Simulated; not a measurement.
Correlation energies of C₄H₇Cl (`C=CC(C)Cl`) by basis set

```xyz
12

C     1.652   -0.529   -0.999
C     0.835   -0.488    0.041
C    -0.156    0.598    0.270
C    -1.579    0.094    0.357
Cl    0.263    1.445    1.813
H     2.343   -1.351   -1.145
H     1.661    0.261   -1.744
H     0.844   -1.281    0.785
H    -0.060    1.361   -0.503
H    -1.856   -0.378   -0.589
H    -1.678   -0.645    1.154
H    -2.270    0.914    0.558
```

Total charge 0; spin multiplicity 1. The geometry is a stationary point of PBE0-D4/def2-TZVP. It is one conformer, not always the lowest. Frozen core, restricted reference. CBS rows extrapolate triple and quadruple zeta; past MP2 they add the triple-zeta difference.

```json
{"basis": "def2-SVP", "HF (Eh)": "-614.76866", "MP2 corr.": "-0.68772", "CCSD corr.": "-0.74667", "(T)": "-0.02371", "CCSD(T) total": "-615.53904"}
{"basis": "def2-TZVPP", "HF (Eh)": "-615.10012", "MP2 corr.": "-0.86308", "CCSD corr.": "-0.91545", "(T)": "-0.04014", "CCSD(T) total": "-616.05571"}
{"basis": "def2-QZVPP", "HF (Eh)": "-615.12004", "MP2 corr.": "-0.92524", "CCSD corr.": "–", "(T)": "–", "CCSD(T) total": "–"}
{"basis": "CBS(def2)", "HF (Eh)": "-615.12278", "MP2 corr.": "-0.97128", "CCSD corr.": "-1.02366", "(T)": "as TZ", "CCSD(T) total": "-616.18658"}
```

Wall-clock times of runs on this molecule (12 atoms): PBE0-D4/def2-SVP single point, 1.1 s; PBE0-D4/def2-TZVPP single point, 3.2 s; PBE0-D4/def2-QZVPP single point, 8 s; MP2/def2-QZVPP single point, 28 s; PBE0-D4/def2-TZVP vibrational analysis, 2.8 min; CCSD(T)/def2-TZVPP single point, 3.1 min. They ran on 4 threads of Arm Neoverse V1. The hosts were shared, so the times are rough. The program was a development build.
